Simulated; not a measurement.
Molecule: C$_{6}$H$_{13}$S, net charge 0, doublet state. It need not be the lowest isomer of its formula. 
Structure (B3LYP-D3(BJ)/def2-TZVP minimum search):
```
C
H 1 1.0950
H 1 1.1021 2 105.26
C 1 1.4877 2 109.91 3 118.37
H 4 1.0842 1 118.31 2 162.55
C 4 1.4684 5 117.86 1 174.10
H 6 1.0914 4 112.44 5 40.06
H 6 1.0915 7 108.38 4 -124.92
C 1 1.5344 2 109.69 3 -115.54
H 9 1.0936 1 109.21 2 -65.66
H 9 1.0940 10 106.04 1 117.12
C 9 1.5251 10 109.89 11 118.65
H 12 1.0913 9 111.41 10 -58.23
H 12 1.0927 13 107.79 9 122.13
H 12 1.0928 13 107.73 14 115.79
S 6 1.8660 7 102.34 8 -112.93
C 16 1.8116 6 100.42 7 171.65
H 17 1.0885 16 111.66 6 64.97
H 17 1.0892 18 108.72 10 -152.60
H 17 1.0905 18 109.87 19 -118.94
```
Charge 0, spin multiplicity 2.


Quantity: enthalpy of formation at 298 K (from the atomisation energy, B3LYP-D3(BJ)/def2-TZVP harmonic zero-point and thermal terms from the program, and the atoms' enthalpies of formation in the G2/97 table; no spin-orbit terms, and no core term in the frozen-core levels), in kcal/mol. Valence correlation only, unless marked. UHF or UKS for open shells. No spin-orbit coupling. No relativistic terms. The coupled-cluster limit lacks core correlation, which all-electron functionals hold. Basis-set limits of correlation are two-point, X^-3; Hartree-Fock from the larger set. The bracket is a focal-point correction in the basis named.

| level | program | enthalpy of formation at 298 K (kcal/mol) |
|---|---|---|
| PBE-D3(BJ)/def2-TZVPD | unnamed code + dftd3 | -22.2 |

Predict the RI-MP2/CBS(cc-pV(T+d)Z,cc-pV(Q+d)Z)+[CCSD(T)-MP2]/cc-pV(T+d)Z result.

17.4 kcal/mol, so PBE-D3(BJ)/def2-TZVPD differs from it by -39.6 kcal/mol.
